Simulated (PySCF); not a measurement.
Gas-phase reaction: 4 t-C2H2Cl2 + CH3C(CH3)2CH3 → 4 CH2Cl2 + 3 C3H4 (allene)

Energies from PySCF (xtb for GFN2), thermal terms from the rigid-rotor harmonic-oscillator model, ideal gas at 1 bar. † marks an energy on the PBE0/def2-TZVP geometry and frequencies; other levels use their own. MP2 freezes the core. 6-31G* has spherical d functions here. All species are closed-shell singlets. MP2 isn't extrapolated to the basis-set limit.

```
level               ΔH°(298 K), kJ
------------------  --------------
GFN2-xTB                       488
HF/6-31G*                      ___
HF/def2-TZVP†                  ___
MP2/def2-SVP†                  440
PBE/def2-TZVP†                 320
ωB97X-V/def2-TZVP†             ___
```

Some entries are withheld; supply them.


- HF/6-31G*, ΔH°(298 K), kJ: 320
- HF/def2-TZVP†, ΔH°(298 K), kJ: 265
- ωB97X-V/def2-TZVP†, ΔH°(298 K), kJ: 358
